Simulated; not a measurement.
Series CXY, Y = methyl, computed as singlets and as triplets. All species are isolated molecules in the gas phase. One relaxed conformer stands for each flexible species; it need not be the lowest. Strings in code marks are SMILES.

Quantity: adiabatic spin-state energy, in kcal/mol. The DFT solution of `C[C]Cl` and `[C-]#[N+][C]C` is unstable or spin-contaminated; the geometry comes from it. For a triplet the (2e,2o) space is a single restricted open-shell determinant. The restricted reference of `C[C]F`, `C[C]Cl` and `[C-]#[N+][C]C` is unstable towards unrestricted orbitals.

Level 1: frozen-core fic-MRCISD+Q@CASSCF(2e,2o)/cc-pVTZ // B3LYP-D3(BJ)/def2-TZVP
Level 2: LDA/cc-pVTZ // B3LYP-D3(BJ)/def2-TZVP
Level 3: PBE/cc-pVTZ // B3LYP-D3(BJ)/def2-TZVP
Level 4: r2SCAN0/cc-pVTZ // B3LYP-D3(BJ)/def2-TZVP

```csv
species,level 2,level 3,level 4
`C[C]Cl`: multiplicity 3 minus multiplicity 1,10.0,7.26,-1.70
`C[C]F`: multiplicity 3 minus multiplicity 1,20.1,16.7,8.36
`[C-]#[N+][C]C`: multiplicity 3 minus multiplicity 1,0.63,-1.54,-8.15
```

Question: What does level 1 give for each?

Answer: 
- `C[C]Cl`: multiplicity 3 minus multiplicity 1: 8.84
- `C[C]F`: multiplicity 3 minus multiplicity 1: 19.7
- `[C-]#[N+][C]C`: multiplicity 3 minus multiplicity 1: 5.95
